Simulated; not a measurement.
Input (wB97X/def2-TZVPD):

Input:
```yaml
crystal:
  periodic: [false, false, false]
  atoms:
    - {symbol: N, position_ang: [-1.17990933, -0.14325443, -0.00489813]}
    - {symbol: N, position_ang: [-0.09167394, 0.33877156, 0.01039406]}
    - {symbol: O, position_ang: [1.11263537, -0.17107749, -0.00480894]}
basis:
  gaussian:
    orbitals: def2-TZVPD
hamiltonian:
  xc: {name: wB97X}
```

Output:

```
WARN dft: RAYON_NUM_THREADS=1 ignored (pool sized by the plan → 1); use --threads N
Functional definition: wB97X
integrals: 0.03 GiB planned
542 factors; their error is unknown
integrals: 0.07 GiB planned
130 factors; integrals over basis functions are off by at most 3.4e-5 eV
mean field: 0.35 GiB planned
mean field evaluation 1: about -5021.0364 eV, gradient 4.0e1 eV
mean field evaluation 2: about -5017.4737 eV, gradient 6.3e1 eV
mean field evaluation 4: about -5023.6173 eV, gradient 6.5e0 eV
mean field evaluation 8: about -5023.6951 eV, gradient 9.2e-2 eV
mean field evaluation 16: about -5023.7080 eV, gradient 9.0e-5 eV
mean field -5023.70804812 eV, -184.6178655766 hartree, gradient 2.6e-5 eV, S^2 0.000000; 0 other end points of the search recorded, 0 dependent functions left out
reference -5023.70801446 eV, -184.6178643400 hartree; 11, 11 occupied and 103, 103 virtual orbitals, 542 factors
Total energy: -5023.70801446 eV, -184.6178643400 hartree
```
